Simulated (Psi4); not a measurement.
**C6H8 (1,3-Cyclohexadiene): M06-L/6-31G(d) (spherical functions)**

What is the energy change on altering one bond length of C6H8 (1,3-Cyclohexadiene) at M06-L/6-31G* (spherical functions)? 

Program for the calculation: Psi4 1.11.

**1. The molecule**

C6H8: 14 atoms, total charge 0, spin state singlet. SMILES: `C1=CCCC=C1`. The coordinates come from a PBE0-D4/def2-TZVP relaxation.

Bond lengths: C1–C2 1.335 Å, C2–C3 1.499 Å, C3–C4 1.524 Å, C4–C5 1.499 Å, C1–C6 1.457 Å, C5–C6 1.335 Å, C1–H7 1.085 Å, C2–H8 1.085 Å, C3–H9 1.093 Å, C3–H10 1.101 Å, C4–H11 1.093 Å, C4–H12 1.101 Å, C5–H13 1.085 Å, C6–H14 1.085 Å. Some angles: C1–C2–C3 120.2°, C2–C1–C6 120.5°, C2–C3–C4 111.5°, C3–C4–C5 111.5°, C4–C5–C6 120.2°, C1–C6–C5 120.5°, C1–C2–H8 120.7°, C3–C2–H8 119.1°, C2–C1–H7 120.6°, C6–C1–H7 118.9°.

**2. Energy and gradient at M06-L/6-31G(d) (spherical functions)**

The input, c6h8.json:

```json
{
 "schema_name": "qcschema_input",
 "schema_version": 1,
 "molecule": {
  "schema_name": "qcschema_molecule",
  "schema_version": 2,
  "symbols": ["C", "C", "C", "C", "C", "C", "H", "H", "H", "H", "H", "H", "H", "H"],
  "geometry": [-0.69693099, -2.85301402, 0.10138381, 0.78879058, -1.81013086, 1.85419927, 1.75634925, 0.83036456, 1.51342496, -0.11168281, 2.45959193, 0.04883052, -1.15186366, 1.08451382, -2.19875304, -1.44019807, -1.4213953, -2.13106305, -1.33369311, -4.79209979, 0.29150915, 1.40767589, -2.89515491, 3.48010073, 2.18410766, 1.6994496, 3.33719964, 3.56022512, 0.73672863, 0.48121876, 0.78115609, 4.23255188, -0.52029829, -1.70001652, 2.98400983, 1.28590194, -1.77278987, 2.16466238, -3.82713004, -2.27109175, -2.42015335, -3.71654327],
  "molecular_charge": 0,
  "molecular_multiplicity": 1,
  "fix_symmetry": "c1",
  "fix_com": true,
  "fix_orientation": true
 },
 "driver": "gradient",
 "model": {
  "method": "m06-l",
  "basis": "6-31G*"
 },
 "keywords": {
  "reference": "rks",
  "puream": true,
  "e_convergence": 1e-09,
  "d_convergence": 1e-08,
  "scf_type": "pk",
  "dft_radial_points": 99,
  "dft_spherical_points": 590,
  "scf_properties": ["QUADRUPOLE", "DIPOLE", "MULLIKEN_CHARGES"]
 }
}
```

Started as:

```sh
$ psi4 --qcschema c6h8.json -n 1 --memory 1600MB
```

stdout:

```text
[...]
  Running in c1 symmetry.
[...]
  Nuclear repulsion =  220.238435746024606
[...]
  Multiplicity = 1
[...]
  Nalpha       = 22
  Nbeta        = 22
[...]
    Number of basis functions: 100
[...]
   @RKS iter   1:  -232.97264410988308   -1.07283e-01   8.22279e-03 DIIS/ADIIS
[...]
   @RKS iter  12:  -233.37374351626966   -2.32205e-11   5.12265e-09 DIIS
[...]
  @RKS Final Energy:  -233.37374351626966
   => Energetics <=
    Nuclear Repulsion Energy =            220.2384357460246065
    One-Electron Energy =                -749.0927888352096033
    Two-Electron Energy =                 331.0635208241585588
    DFT Exchange-Correlation Energy =     -35.5829112512432175
    Empirical Dispersion Energy =           0.0000000000000000
    VV10 Nonlocal Energy =                  0.0000000000000000
    Total Energy =                       -233.3737435162696556
[...]
 Multipole Moments:
 ------------------------------------------------------------------------------------
     Multipole            Electronic (a.u.)      Nuclear  (a.u.)        Total (a.u.)
 ------------------------------------------------------------------------------------
 L = 1.  Multiply by 2.5417464519 to convert [e a0] to [Debye]
 Dipole X            :          4.3425541           -4.2776407            0.0649134
 Dipole Y            :          8.6798754           -8.5504249            0.1294504
 Dipole Z            :          4.1213309           -4.0599066            0.0614243
 Magnitude           :                                                    0.1573026
 L = 2.  Multiply by 1.3450342976 to convert [e a0^2] to [Debye ang]
 Quadrupole XX       :       -106.3971302           78.6433175          -27.7538127
 Quadrupole XY       :        -23.2227045           23.7955746            0.5728701
[...]
  -Total Gradient:
     Atom            X                  Y                   Z
    ------   -----------------  -----------------  -----------------
       1        0.003961234346     0.001442346353     0.006403949081
       2       -0.003563286084    -0.003313746480    -0.004360689865
       3        0.001897169906     0.001307209817    -0.000215404836
       4       -0.000424483393     0.001591910730     0.001583328732
       5       -0.001319796532    -0.006392157707    -0.000244063458
       6        0.000396926565     0.007323701074    -0.002229346340
       7        0.001009469323     0.003114029741    -0.000072964069
       8       -0.001142332322     0.001362764156    -0.002536625108
       9       -0.001260157054    -0.001540247885    -0.002205625702
      10       -0.002545755017    -0.000518907652     0.000858020898
      11       -0.000913754605    -0.002820281900     0.000139187068
      12        0.001607101046    -0.001368127231    -0.001752189649
[...]
```

It took 82 s on 1 thread of Intel Xeon 6975P-C (Granite Rapids), shared host; peak memory 0.83 GiB.

**3. The distorted shape, same level**

The input, job.inp:

```
memory 1600 mb

molecule m {
  C     -0.549888    -1.877669    -0.718429
  C      0.236322    -1.325799     0.209121
  C      0.748332     0.071491     0.028791
  C     -0.240188     0.933641    -0.746239
  C     -0.790628     0.205981    -1.935609
  C     -0.943208    -1.120089    -1.899789
  H     -0.886848    -2.903789    -0.617819
  H      0.563822    -1.899969     1.069511
  H      1.155780     0.899310     1.765970
  H      1.702902     0.021941    -0.517429
  H      0.232282     1.871851    -1.047409
  H     -1.080698     1.211151    -0.091609
  H     -1.119208     0.777571    -2.797309
  H     -1.382898    -1.648609    -2.738789
  symmetry c1
}

set {
  puream true
  e_convergence 1e-09
  d_convergence 1e-08
  scf_type pk
  dft_radial_points 99
  dft_spherical_points 590
}

energy_value, wavefunction = gradient("m06-l/6-31G*", return_wfn=True)
oeprop(wavefunction, "DIPOLE", "WIBERG_LOWDIN_INDICES", "MULLIKEN_CHARGES")
```

Started as:

```sh
$ psi4 -i job.inp -o job.out -n 1
```

job.out:

```text
[...]
  Running in c1 symmetry.
[...]
  Nuclear repulsion =  217.455314320200273
[...]
  Multiplicity = 1
[...]
  Nalpha       = 22
  Nbeta        = 22
[...]
    Number of basis functions: 100
[...]
   @RKS iter   1:  -232.69485998330214   -3.95896e-02   9.10280e-03 ADIIS/DIIS
[...]
   @RKS iter  14:  -233.25399562088589   -1.90425e-12   5.60334e-09 DIIS
[...]
  @RKS Final Energy:  -233.25399562088589
   => Energetics <=
    Nuclear Repulsion Energy =            217.4553143202002730
    One-Electron Energy =                -743.0807775739767749
    Two-Electron Energy =                 327.7728242560208400
    DFT Exchange-Correlation Energy =     -35.4013566231302192
    Empirical Dispersion Energy =           0.0000000000000000
    VV10 Nonlocal Energy =                  0.0000000000000000
    Total Energy =                       -233.2539956208858882
[...]
  -Total Gradient:
     Atom            X                  Y                   Z
    ------   -----------------  -----------------  -----------------
       1        0.006631808466    -0.001493667329     0.009767248367
       2       -0.009234646321    -0.013967030821    -0.019911525510
       3        0.003662493350    -0.007215903934    -0.024277334857
       4       -0.007034094341    -0.005549982644    -0.013197914593
       5       -0.001503508984    -0.000078658798     0.000423764548
       6        0.001169824196     0.007274611735    -0.000955110963
       7       -0.000581462024     0.003249833265    -0.000347809901
       8       -0.001980760352     0.001605604419    -0.000952211629
       9        0.012740814764     0.028252778564     0.060008561454
      10       -0.007023407343    -0.007265849028    -0.013296784347
      11       -0.000896441939    -0.002171912061    -0.000270468552
      12        0.001650221555    -0.001174921431    -0.000153963211
[...]
 Multipole Moments:
 ------------------------------------------------------------------------------------
     Multipole            Electronic (a.u.)      Nuclear  (a.u.)        Total (a.u.)
 ------------------------------------------------------------------------------------
 L = 1.  Multiply by 2.5417464519 to convert [e a0] to [Debye]
 Dipole X            :         -1.2254349            1.0432717           -0.1821632
 Dipole Y            :         -2.2310091            2.0902751           -0.1407340
 Dipole Z            :         -1.9536504            1.4961462           -0.4575042
 Magnitude           :                                                    0.5121519
[...]
```

Run time: 83 s. Hardware: 1 thread of Intel Xeon 6975P-C (Granite Rapids), shared host; peak memory 0.82 GiB.

**4. Summary of results**

At M06-L/6-31G* (spherical functions):

| quantity | value |
| --- | --- |
| first shape: total energy | -233.37374 Eh |
| first shape: dipole moment | 0.40 D |
| first shape: HOMO energy | -4.99 eV |
| first shape: LUMO energy | -1.08 eV |
| first shape: HOMO–LUMO gap | 3.90 eV |
| first shape: largest force on an atom | 0.394 eV/Å |
| distorted shape: total energy | -233.25400 Eh |
| distorted shape: dipole moment | 1.30 D |
| distorted shape: HOMO energy | -5.26 eV |
| distorted shape: LUMO energy | -2.30 eV |
| distorted shape: HOMO–LUMO gap | 2.96 eV |
| distorted shape: largest force on an atom | 3.473 eV/Å |
| energy change with the C3–H9 bond stretched from 1.093 to 1.967 Å | 3.259 eV |

What this shows: One bond (distorted shape) is far stretched, which a spin-restricted single reference describes badly; a broken-symmetry solution may lie lower. With the C3–H9 bond stretched from 1.093 to 1.967 Å the energy rises by 3.26 eV (75 kcal/mol). The first shape isn't relaxed at this level, so the change isn't measured from a minimum. A restricted reference can't describe the breaking bond well at this length. The largest force (first shape) is 0.39 eV/Å: the shape isn't a stationary point for this species at this level.
